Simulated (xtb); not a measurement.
**GFN1-xTB run of C2H6O2 (ethylene glycol)**

We compute an optimisation with harmonic vibrations of C2H6O2 (ethylene glycol). 

The results are computed with xtb 6.7.1.

3 further runs of the same task are left out: 3 set aside as unsound or not needed.

**1. Starting point**

C2H6O2: 10 atoms, total charge 0, spin state singlet. As SMILES, `OCCO`. All atoms were displaced at random from a relaxed shape. This is a higher conformer, about 11 kJ/mol above the lowest found by a separate search. The run starts from this shape.

Bond lengths: O1–C2 1.367 Å, C2–C3 1.494 Å, C3–O4 1.403 Å, O1–H5 0.981 Å, C2–H6 1.133 Å, C2–H7 1.163 Å, C3–H8 1.171 Å, C3–H9 1.048 Å, O4–H10 0.974 Å. Some angles: O1–C2–C3 104.9°, C2–C3–O4 110.1°, O1–C2–H6 108.0°, O1–C2–H7 102.8°, C3–C2–H6 110.0°, C3–C2–H7 117.5°, C2–O1–H5 112.1°, C2–C3–H8 105.3°, C2–C3–H9 113.5°, O4–C3–H8 111.9°.

**2. An optimisation with harmonic vibrations at GFN1-xTB**

.CHRG

```
0
```

.UHF

```
0
```

mol.coord

```
$coord
     -3.116460735688      0.113156800343     -0.407954075784  o
     -0.651823232167      0.877947860240     -0.514307862078  c
      0.766567402454     -1.027349607653      1.010549942405  c
      3.341073582861     -0.401491212438      1.086762597011  o
     -4.242624122397      1.254721454968     -1.338870959297  h
     -0.515290519663      2.803881137413      0.409257986810  h
     -0.257191725562      0.946941761050     -2.675341966416  h
      0.417780651632     -2.963789762079     -0.001795239818  h
      0.200613325390     -1.098327720894      2.907513718088  h
      4.044807591671     -0.728999647097     -0.582413591610  h
$end
```

On the command line:

```sh
$ xtb mol.coord --gfn 1 --ohess vtight | tee xtb.out
```

Log:

```text
* xtb version 6.7.1
[...]
          :  # basis functions                  28          :
[...]
          :  # electrons                        26          :
[...]
          :  Hamiltonian                  GFN1-xTB          :
[...]
          :  net charge                          0          :
          :  unpaired electrons                  0          :
[...]
   *** convergence criteria satisfied after 9 iterations ***
[...]
   *** GEOMETRY OPTIMIZATION CONVERGED AFTER 13 ITERATIONS ***
[...]
   *** convergence criteria satisfied after 3 iterations ***
[...]
         ::                     SUMMARY                     ::
         :::::::::::::::::::::::::::::::::::::::::::::::::::::
         :: total energy             -16.853947073743 Eh    ::
         :: gradient norm              0.000051717974 Eh/a0 ::
         :: HOMO-LUMO gap              8.890033625172 eV    ::
         ::.................................................::
         :: SCC energy               -16.976631649255 Eh    ::
         :: -> electrostatic           0.088833815241 Eh    ::
         :: repulsion energy           0.124903914920 Eh    ::
         :: dispersion energy         -0.002219339408 Eh    ::
         :: halogen bond corr.         0.000000000000 Eh    ::
         :: add. restraining           0.000000000000 Eh    ::
         :: total charge               0.000000000000 e     ::
         :::::::::::::::::::::::::::::::::::::::::::::::::::::
[...]
        13        2.0000           -0.4557708             -12.4022 (HOMO)
        14                         -0.1290681              -3.5121 (LUMO)
[...]
 projected vibrational frequencies (cm⁻¹)
eigval :       -0.00    -0.00    -0.00     0.00     0.00     0.00
eigval :       88.25   216.09   268.71   295.57   471.18   793.54
eigval :      981.62  1032.57  1119.20  1132.74  1170.16  1189.47
eigval :     1264.98  1313.12  1339.15  1389.82  1467.58  1492.01
eigval :     2927.77  2947.44  2956.26  3033.06  3640.51  3649.06
 reduced masses (amu)
   1: 13.77   2: 10.74   3: 10.65   4: 13.20   5: 11.86   6: 12.35   7: 10.00   8:  2.17
   9:  5.45  10:  7.90  11: 13.74  12:  2.09  13:  6.95  14:  2.77  15:  6.97  16: 12.95
[...]
         ::                  THERMODYNAMIC                  ::
         :::::::::::::::::::::::::::::::::::::::::::::::::::::
         :: total free energy         -16.799491313323 Eh   ::
         ::.................................................::
         :: total energy              -16.853947073743 Eh   ::
         :: zero point energy           0.082423763479 Eh   ::
         :: G(RRHO) w/o ZPVE           -0.027968003058 Eh   ::
         :: G(RRHO) contrib.            0.054455760420 Eh   ::
         :::::::::::::::::::::::::::::::::::::::::::::::::::::
[...]
          | TOTAL ENERGY              -16.853947073743 Eh   |
          | TOTAL ENTHALPY            -16.765035058830 Eh   |
          | TOTAL FREE ENERGY         -16.799491313323 Eh   |
          | GRADIENT NORM               0.000051717807 Eh/α |
[...]
```

Standard error:

```text
normal termination of xtb
```

It took 0.64 s on 1 thread of Intel Xeon Platinum 8259CL at 2.50GHz (Skylake/Cascade Lake), shared host.

**3. Results**

Level: GFN1-xTB.

```
                   quantity         value
    total energy at the end  -16.85395 Eh
              dipole moment        3.36 D
                HOMO energy     -12.40 eV
                LUMO energy      -3.51 eV
              HOMO–LUMO gap       8.89 eV
          dispersion energy  -5.83 kJ/mol
 lowest harmonic wavenumber       88 cm⁻¹
highest harmonic wavenumber     3649 cm⁻¹
          zero-point energy  216.4 kJ/mol
```

What this shows: At the final geometry: Bond lengths: O1–C2 1.413 Å, C2–C3 1.533 Å, C3–O4 1.409 Å, O1–H5 0.965 Å, C2–H6 1.101 Å, C2–H7 1.103 Å, C3–H8 1.101 Å, C3–H9 1.095 Å, O4–H10 0.965 Å. Some angles: O1–C2–C3 106.9°, C2–C3–O4 110.8°, O1–C2–H6 111.4°, O1–C2–H7 111.1°, C3–C2–H6 109.6°, C3–C2–H7 109.5°, C2–O1–H5 110.4°, C2–C3–H8 109.3°, C2–C3–H9 109.5°, O4–C3–H8 111.5°. All 24 modes are real, so the shape is a minimum at this level.
